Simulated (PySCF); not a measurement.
A run for PySCF: U-HF/6-31G* on C2H2 (SMILES C#C), a point of a bond scan (R = 1.197 Å).

```python
from pyscf import gto, scf, dft, mp
from pyscf.data.elements import chemcore

mol = gto.M(
    atom='''
    C    -0.00000000   -0.00000000   -0.59839536
    C     0.00000000    0.00000000    0.59839536
    H    -0.00000000   -0.00000000   -1.66106504
    H     0.00000000    0.00000000    1.66106504
    ''',
    basis='6-31g*',
    cart=True,
    charge=0, spin=0, verbose=3, max_memory=1800)
mf = scf.UHF(mol)
mf.conv_tol = 1e-8
mf.max_cycle = 100
mf.init_guess_breaksym = True
mf.kernel()
if not mf.converged:
    mf = mf.newton().run(mf.mo_coeff, mf.mo_occ)
for _ in range(4):
    mo, _, stable, _ = mf.stability(return_status=True)
    if stable:
        break
    mf.kernel(mf.make_rdm1(mo, mf.mo_occ))
```

Give the final energy of this run.

-76.8175 hartree.
